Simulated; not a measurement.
in.yaml

```yaml
crystal:
  periodic: [false, false, false]
  atoms:
    - {symbol: B, position_ang: [0.000000, 0.000000, 1.551119]}
    - {symbol: Al, position_ang: [0.000000, 0.000000, -0.528209]}
    - {symbol: H, position_ang: [0.000000, -1.411327, -1.248716]}
    - {symbol: H, position_ang: [0.000000, 1.411327, -1.248716]}
basis:
  gaussian: {orbitals: 6-31G}
total_charge: 1
magnetization: {spin_polarized: false, initial_magnetization: 1}
hamiltonian: {xc: {name: B3LYP}}
correlation: {method: ccsd_t, frozen_orbitals: {B: 9}}
accuracy: high
scf: {lower_state_search: light}
```

```sh
$ dft run in.yaml --threads 1 --pin off --events-out ev --progress --plain --max-ram 2393MiB
```

(1) One thing in this input was set wrong on purpose, beside settings that are merely unusual. What is the gravest fault, and what does the program do?

Answers

(1) Wrong frozen-orbital counts. How the run ends: refused.
```
Error: "frozen_orbitals" has no count for Al
```

The CCSD(T)/6-31G run behind this (4 atoms in its input) lasted 0.06 s of wall time on one thread of Intel Xeon Platinum 8488C. The host was shared, and the program was a development build.
